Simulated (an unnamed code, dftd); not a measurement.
System: NO, charge 0, doublet. NO (SMILES [N]=O, doublet).
B3LYP-D3(BJ)/def2-TZVP minimum from the unnamed code:
```xyz
2

N      0.0000     0.0000    -0.6106
O      0.0000     0.0000     0.5343
```
Charge 0, spin multiplicity 2.

Quantity: enthalpy of formation at 298 K (by atomisation, with harmonic B3LYP-D3(BJ) thermal terms and the atoms' measured values of the G2/97 table; no spin-orbit terms), in kcal/mol. UHF or UKS for unpaired electrons; spin-orbit terms are left out. Correlated methods leave the cores frozen. Rows without X2C or -DK are non-relativistic. CBS(X,Y): correlation extrapolated as X^-3, Hartree-Fock from the larger set (Q,5: extrapolated as (X+1)exp(-9√X)). A bracket is a step between two methods taken in the basis named. The functionals are non-relativistic, so their misses hold any scalar relativity. Double hybrids freeze cores in their MP2 part. 'core' is core correlation in cc-pwCVTZ, 'X2C' scalar relativity in cc-pVTZ-DK, both at CCSD(T). The UHF reference of NO ([N]=O, doublet) is spin-contaminated (<S^2> up to 0.04 over the pure value in the sets run).

Compared with CCSD(T)/CBS(cc-pVQZ,cc-pV5Z) + [CCSDT(Q) - CCSD(T)]/cc-pVQZ + [CCSDTQ - CCSDT(Q)]/cc-pVDZ + core + X2C (unnamed code): 21.9 kcal/mol.

Costs are rough ratios of core time, to one figure, on one kind of shared machine, summed over the single points of the molecules; atoms, geometries and frequencies are left out. The first row took roughly 0.7 core seconds; short runs hold start-up time.

```json
[
 {"level": "CAM-B3LYP/def2-TZVPD", "program": "unnamed code", "cost relative to the first row": "1"},
 {"level": "r2SCANh/def2-TZVPD", "program": "unnamed code", "cost relative to the first row": "1"},
 {"level": "B2GP-PLYP-D4/def2-TZVPD", "program": "unnamed code + dftd4", "cost relative to the first row": "1"},
 {"level": "r2SCAN/def2-TZVPD", "program": "unnamed code", "cost relative to the first row": "2"},
 {"level": "CCSD(T)/CBS(cc-pVQZ,cc-pV5Z)", "program": "unnamed code", "cost relative to the first row": "70"},
 {"level": "CCSD(T)/CBS(cc-pVQZ,cc-pV5Z) + core + X2C", "program": "unnamed code", "cost relative to the first row": "90"},
 {"level": "CCSD(T)/CBS(cc-pVQZ,cc-pV5Z) + [CCSDT(Q) - CCSD(T)]/cc-pVTZ + core + X2C", "program": "unnamed code", "cost relative to the first row": "200"}
]
```

Problem. Among the rows that cost no more than r2SCAN/def2-TZVPD, which comes nearest?

Solution. r2SCAN/def2-TZVPD.
```
level                                                                     difference (kcal/mol)
------------------------------------------------------------------------  ---------------------
CAM-B3LYP/def2-TZVPD                                                                       -2.6
r2SCANh/def2-TZVPD                                                                          6.1
B2GP-PLYP-D4/def2-TZVPD                                                                     2.6
r2SCAN/def2-TZVPD                                                                           0.5
CCSD(T)/CBS(cc-pVQZ,cc-pV5Z)                                                                0.9
CCSD(T)/CBS(cc-pVQZ,cc-pV5Z) + core + X2C                                                   0.5
CCSD(T)/CBS(cc-pVQZ,cc-pV5Z) + [CCSDT(Q) - CCSD(T)]/cc-pVTZ + core + X2C                   -0.2
```
